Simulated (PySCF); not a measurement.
Gas-phase reaction: 3 CH3CF3 + 3 C → 3 C2HF3 + C3H6 (cyclic)

Computed with PySCF and rigid-rotor harmonic-oscillator thermochemistry at 1 bar. † marks an energy on the PBE0/def2-TZVP geometry and frequencies; other levels use their own. CCSD(T) freezes the core. 6-31G* has spherical d functions here. Open shells (unrestricted): C (multiplicity 3, electronic degeneracy 9); the rest are closed-shell singlets. Spin-orbit splitting is ignored; it lowers the true energy and changes the entropy of C. B3LYP is the form with VWN-RPA correlation. CCSD(T) isn't extrapolated to the basis-set limit; its ΔH°(298 K) is -1228.4 kJ in def2-SVP and -1259.8 kJ in def2-TZVPP. The harmonic model lacks anharmonicity and excited electronic states, which grow with temperature; levels with a mode under 35 cm⁻¹ are left out. Internal rotation in CH3CF3 is treated as a harmonic vibration of one conformer, which makes the entropy rough.

ΔH° and ΔS° at 298 K: B3LYP/6-31G* -1325 kJ, -218 J/K; CCSD(T)/def2-SVP† -1228 kJ, -221 J/K; CCSD(T)/def2-TZVPP† -1260 kJ, -221 J/K; HF/def2-TZVP† -744 kJ, -221 J/K.

Task: With the heat capacities included, give log10 K (1 bar) at 800, 1000, 1200, 1800, 2000 K from B3LYP/6-31G*, CCSD(T)/def2-SVP†, CCSD(T)/def2-TZVPP†, HF/def2-TZVP†.

Result: 
| T (K) | B3LYP/6-31G* | CCSD(T)/def2-SVP† | CCSD(T)/def2-TZVPP† | HF/def2-TZVP† |
|---|---|---|---|---|
| 800 | 74.7 | 68.1 | 70.2 | 36.5 |
| 1000 | 57.2 | 51.9 | 53.6 | 26.6 |
| 1200 | 45.5 | 41.1 | 42.4 | 20.0 |
| 1800 | 26.1 | 23.0 | 23.9 | 8.9 |
| 2000 | 22.1 | 19.3 | 20.2 | 6.7 |
